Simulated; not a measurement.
Diamond-structure Ge was calculated with HSE06 (PAW).

An unreconstructed slab of the (100) face, at its r²SCAN geometry and not relaxed again with HSE06, has 8 atoms, two equal faces of 16.105 Å² each and an energy of -34363.3127 eV. A bulk cell of 4 atoms with the same orientation and in-plane k mesh has -17183.4030 eV. Energies are extrapolated to zero smearing.

Settings: plane-wave cutoff 500 eV, 6×6×1 k mesh (along the axes of the cell as run), Fermi–Dirac smearing 0.05 eV, scalar-relativistic PAW data made under PBE.

Worked out: γ = (E_slab − N E_bulk per atom)/2A = [-34363.3127 − 8 × (-17183.4030/4)]/(2 × 16.105) = 0.1085 eV/Å². With 16.022 J/m² per eV/Å² this is 1.74 J/m², or 1.75 eV per surface cell and face.

Note: bulk Ge has a gap here, but the unreconstructed slab, with its broken bonds, has none. The real (100) face lowers its energy by forming dimers, which this cell doesn't allow. The run warned that its exchange threshold was loose for the stress.

The program is a code for electronic structure.
